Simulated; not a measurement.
Reaction (substitution at a C–C bond): `CCC(C)(CC)CC` + `N=C(O)F` → `C/N=C(/O)F` + `CCC(CC)CC`

Calculated with an electronic-structure code (gas phase, PBE0-D4/def2-TZVP geometries, no zero-point term in ΔE). CCSD(T)/CBS is the MP2 limit (def2-TZVPP, def2-QZVPP) plus CCSD(T) − MP2 in def2-TZVPP, frozen cores. DFT in def2-TZVPP. HSE06 is defined as in plane-wave codes. One conformer a species, not always the lowest.

```csv
level,ΔE (kJ/mol)
HSE06-D4,29.3
LC-ωPBE,25.5
```

(1) What does CCSD(T)/CBS give? (Best estimate.)

Largest T1 diagnostic among the species: 0.013.

Results:

(1) The calculation gave: +36.9 kJ/mol. The listed levels differ from it by -7.6, -11.4 kJ/mol.

From BLYP to BHLYP (50 % exact exchange), in def2-TZVPP and without D4, ΔE moves by +10.7 kJ/mol. Leaving LDA and LC-ωPBE aside and taking each functional with its dispersion term where it has one, the values, not all of them listed here, spread over 12.8 kJ/mol, from B2PLYP to ωB97M-V. LDA lies +16.3 kJ/mol from PBE without D4.

CCSD(T)/CBS has its own doubt, a few kJ/mol and more with outer-core shells, so smaller differences from it don't rank the levels.

Wall-clock times of runs on species here (6 to 9 atoms): LC-wPBE/def2-TZVPP single point (2 runs), 1.2 to 1.7 s each; PBE0-D4/def2-TZVP vibrational analysis (2 runs), 36 to 78 s each. They ran on 2 to 4 threads of Arm Neoverse V2 (where recorded). Some hosts were shared, so the times are rough. The program was a development build.
